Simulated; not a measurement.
Name a neutral molecule of C, F and H with LUMO energy (PBE/def2-TZVPP) between -0.65 and -0.35 eV and size of the dipole moment (PBE/def2-TZVPP) between 0.30 and 0.60 D (PBE0-D4/def2-TZVP geometry).

`C/C=C(\F)CF` (-0.42 eV, 0.34 D). Other molecules can fit too; these were computed, each in one conformer that needn't be the lowest.

Wall times of runs on this molecule (12 atoms): PBE0-D4/def2-TZVPP single point, 4.9 s; PBE0-D4/def2-TZVP vibrational analysis, 4.8 min. They ran on 4 threads (processor not recorded). The program was a development build.
